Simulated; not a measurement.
Molecular dynamics of BFH3N

input.yaml

```yaml
crystal:
  periodic: [false, false, false]
  atoms:
    - { symbol: B, position_ang: [0.065605, 0.016618, -0.045611] }
    - { symbol: F, position_ang: [-0.029242, -0.647602, 1.111453] }
    - { symbol: "N", position_ang: [1.271661, 0.01074, -0.728812] }
    - { symbol: H, position_ang: [2.099556, -0.480389, -0.388668] }
    - { symbol: H, position_ang: [1.405868, 0.49701, -1.612688] }
    - { symbol: H, position_ang: [-0.899047, 0.603624, -0.465673] }
basis:
  gaussian: { orbitals: def2-mTZVP }
hamiltonian:
  xc: lda
md:
  timestep: 0.5
  n_steps: 166
  ensemble: nvt_nose_hoover
  temperature: 400.0
  initial_velocities: maxwell_boltzmann
  seed: 340768
  nose_hoover: { tau: 20.0, chain_length: 3 }
```

Command:

```bash
$ dft run input.yaml --threads 2 --pin off --max-ram 3072MiB --backend cpu --events-out ev --progress --plain --runs-dir out
```

It starts from a relaxed structure.

Output, in part (one step line in 6, the closing report, with atoms numbered from 0):

```
md step     0: t =     0.00 fs  T =   400.0 K  F+E_penalty+E_count = -4898.93762955 eV  E_kin = 0.206816 eV  conserved = -4898.73081355 eV  (25 SCF iters)
md step     6: t =     3.00 fs  T =   221.9 K  F+E_penalty+E_count = -4898.84343978 eV  E_kin = 0.114753 eV  conserved = -4898.72914502 eV  (30 SCF iters)
md step    12: t =     6.00 fs  T =   196.7 K  F+E_penalty+E_count = -4898.82822449 eV  E_kin = 0.101700 eV  conserved = -4898.72959284 eV  (31 SCF iters)
md step    18: t =     9.00 fs  T =   232.4 K  F+E_penalty+E_count = -4898.84364875 eV  E_kin = 0.120168 eV  conserved = -4898.73050963 eV  (30 SCF iters)
md step    24: t =    12.00 fs  T =    98.7 K  F+E_penalty+E_count = -4898.76703848 eV  E_kin = 0.051024 eV  conserved = -4898.72894512 eV  (31 SCF iters)
md step    30: t =    15.00 fs  T =   135.5 K  F+E_penalty+E_count = -4898.77851757 eV  E_kin = 0.070041 eV  conserved = -4898.72969674 eV  (29 SCF iters)
md step    36: t =    18.00 fs  T =   236.8 K  F+E_penalty+E_count = -4898.82191728 eV  E_kin = 0.122438 eV  conserved = -4898.72995185 eV  (30 SCF iters)
md step    42: t =    21.00 fs  T =   243.7 K  F+E_penalty+E_count = -4898.79817899 eV  E_kin = 0.125987 eV  conserved = -4898.72845243 eV  (30 SCF iters)
md step    48: t =    24.00 fs  T =   342.7 K  F+E_penalty+E_count = -4898.82234929 eV  E_kin = 0.177197 eV  conserved = -4898.72971490 eV  (30 SCF iters)
md step    54: t =    27.00 fs  T =   368.4 K  F+E_penalty+E_count = -4898.80916936 eV  E_kin = 0.190457 eV  conserved = -4898.72909234 eV  (30 SCF iters)
md step    60: t =    30.00 fs  T =   376.5 K  F+E_penalty+E_count = -4898.78017284 eV  E_kin = 0.194662 eV  conserved = -4898.72775926 eV  (31 SCF iters)
md step    66: t =    33.00 fs  T =   471.7 K  F+E_penalty+E_count = -4898.80723528 eV  E_kin = 0.243906 eV  conserved = -4898.72967986 eV  (29 SCF iters)
md step    72: t =    36.00 fs  T =   289.7 K  F+E_penalty+E_count = -4898.69858599 eV  E_kin = 0.149779 eV  conserved = -4898.72784064 eV  (28 SCF iters)
md step    78: t =    39.00 fs  T =   355.5 K  F+E_penalty+E_count = -4898.71967410 eV  E_kin = 0.183792 eV  conserved = -4898.72801974 eV  (30 SCF iters)
md step    84: t =    42.00 fs  T =   432.7 K  F+E_penalty+E_count = -4898.75221804 eV  E_kin = 0.223749 eV  conserved = -4898.72966720 eV  (28 SCF iters)
md step    90: t =    45.00 fs  T =   167.3 K  F+E_penalty+E_count = -4898.60634491 eV  E_kin = 0.086508 eV  conserved = -4898.72721948 eV  (30 SCF iters)
md step    96: t =    48.00 fs  T =   252.8 K  F+E_penalty+E_count = -4898.64458685 eV  E_kin = 0.130692 eV  conserved = -4898.72836868 eV  (29 SCF iters)
md step   102: t =    51.00 fs  T =   546.8 K  F+E_penalty+E_count = -4898.78873902 eV  E_kin = 0.282725 eV  conserved = -4898.72999386 eV  (30 SCF iters)
md step   108: t =    54.00 fs  T =   425.1 K  F+E_penalty+E_count = -4898.71149741 eV  E_kin = 0.219794 eV  conserved = -4898.72726157 eV  (29 SCF iters)
md step   114: t =    57.00 fs  T =   520.6 K  F+E_penalty+E_count = -4898.75499680 eV  E_kin = 0.269189 eV  conserved = -4898.72952065 eV  (30 SCF iters)
md step   120: t =    60.00 fs  T =   587.2 K  F+E_penalty+E_count = -4898.78531614 eV  E_kin = 0.303583 eV  conserved = -4898.72993788 eV  (30 SCF iters)
md step   126: t =    63.00 fs  T =   399.7 K  F+E_penalty+E_count = -4898.68401120 eV  E_kin = 0.206671 eV  conserved = -4898.72727452 eV  (29 SCF iters)
md step   132: t =    66.00 fs  T =   548.2 K  F+E_penalty+E_count = -4898.76464564 eV  E_kin = 0.283453 eV  conserved = -4898.73053846 eV  (31 SCF iters)
md step   138: t =    69.00 fs  T =   411.3 K  F+E_penalty+E_count = -4898.69382931 eV  E_kin = 0.212649 eV  conserved = -4898.72897925 eV  (30 SCF iters)
md step   144: t =    72.00 fs  T =   335.2 K  F+E_penalty+E_count = -4898.65515849 eV  E_kin = 0.173323 eV  conserved = -4898.72748484 eV  (30 SCF iters)
md step   150: t =    75.00 fs  T =   494.0 K  F+E_penalty+E_count = -4898.74134333 eV  E_kin = 0.255407 eV  conserved = -4898.73010837 eV  (29 SCF iters)
md step   156: t =    78.00 fs  T =   279.6 K  F+E_penalty+E_count = -4898.62929012 eV  E_kin = 0.144575 eV  conserved = -4898.72725600 eV  (30 SCF iters)
md step   162: t =    81.00 fs  T =   419.2 K  F+E_penalty+E_count = -4898.70301885 eV  E_kin = 0.216724 eV  conserved = -4898.72788868 eV  (29 SCF iters)
md step   166: t =    83.00 fs  T =   465.2 K  F+E_penalty+E_count = -4898.72773272 eV  E_kin = 0.240542 eV  conserved = -4898.72766619 eV  (26 SCF iters)
Total energy: -4898.72776476 eV, -180.0249248781 hartree
Atom 0 at     0.071922     0.009846    -0.038703 Å, force     0.326406    -0.122699    -0.259319 eV/Å
Atom 1 at    -0.040100    -0.644887     1.123585 Å, force     0.292793    -0.121483    -0.171403 eV/Å
Atom 2 at     1.273599    -0.011164    -0.769839 Å, force    -0.333562     2.239381    -0.971976 eV/Å
Atom 3 at     2.081147    -0.390528    -0.311810 Å, force     0.856071    -0.406067     0.279075 eV/Å
Atom 4 at     1.543659     0.791644    -1.456176 Å, force    -0.823590    -1.952698     1.359021 eV/Å
Atom 5 at    -0.908461     0.544950    -0.431696 Å, force    -0.318118     0.363566    -0.235398 eV/Å
Dipole moment:     0.398151     0.224782    -0.252276 e Å
```

The run went to its last step. The conserved energy stayed within 0.82 meV per atom of its start (net change 0.52 meV per atom), so the integration is sound. A run of 0.083 ps of so small a system gives no equilibrium averages.

The same pairs are bonded in the first frame and the last. Pairs count as bonded within 1.25 times the sum of covalent radii (0.12 Å more for H–H).

Last frame:

```xyz
6
Properties=species:S:1:pos:R:3
B 0.072 0.010 -0.039
F -0.040 -0.645 1.124
N 1.274 -0.011 -0.770
H 2.081 -0.391 -0.312
H 1.544 0.792 -1.456
H -0.908 0.545 -0.432
```

The run took 110 s on 2 threads of Arm Neoverse N1, on a shared host, peak memory 0.11 GiB.
